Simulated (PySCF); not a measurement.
Structure problem from calculated spectra and properties.

Formula: C3H6O3.

| Item | Value |
| --- | --- |
| NMR, other nuclei | isotropic shieldings of nuclei other than C and H, by class: 36 (1 O), 191 (2 O) ppm [GIAO B97-2/pcSseg-2] |
| Dipole | 0.45 D [B97-2/pcSseg-2] |
| 13C NMR | chemical shifts (computed TMS as zero) by class: 164.3 (1 C), 57.1 (2 C) ppm [GIAO B97-2/pcSseg-2] |
| Rotational structure | rotational constants A, B, C: 10.535, 2.394, 2.000 GHz [PBE0-D3(BJ)/def2-TZVP] |
| 1H NMR | chemical shifts (computed TMS as zero) by class: 3.65 (6 H) ppm [GIAO B97-2/pcSseg-2] |

The electronic properties come from PySCF, for the isolated species, density fitting. Levels stand in brackets. The structure is a single PBE0-D3(BJ)/def2-TZVP conformer in the gas phase; no vibrational or solvent corrections. NMR values are class means; diastereotopic atoms form classes of their own.

Question: Propose a structure and show how it fits.

Answer: Numbering: `[CH3:1][O:2][C:3](=[O:4])[O:5][CH3:6]`. Its formula, C3H6O3, gives 1 degree of unsaturation: 0 rings and 1 π bond in the structure found. 3 carbons fall into 2 classes; from least to most shielded: carbonate carbon [C3] (164.3 ppm), methoxy carbon [C1/C6] (57.1 ppm, 2 C). All hydrogens form one class (3.65 ppm): methyl hydrogen. The other shieldings belong to: 36 ppm, carbonate carbonyl oxygen [O4]; 191 ppm, oxygen singly bound to a carbonyl carbon [O2/O5]. By its constants the optimised geometry is an asymmetric top. Structure: dimethyl carbonate, `O(C(OC)=O)C`. Computed isomers that give other values at the same levels: `C1OCOCO1` (rotational constant A: 5.347 GHz; this holds for the one conformer computed). The assignments are read from this structure; whether some other isomer fits the data as well wasn't checked.

Shape of the structure used: `[CH3:1][O:2][C:3](=[O:4])[O:5][CH3:6]`: C1–O2–C3–O4 0°, O2–C3–O5–C6 180°.

Wall time of the runs with 12 atoms in the input: B97-2/pcSseg-2 NMR shielding, 31 s on one thread; PBE0-D3(BJ)/def2-TZVP geometry optimisation (2 runs), 34 s to 2.2 min each on 1 to 2 threads. They ran on AMD EPYC 9R45 or Arm Neoverse V1. Each time covers all that its run computed. The hosts were shared with other jobs.
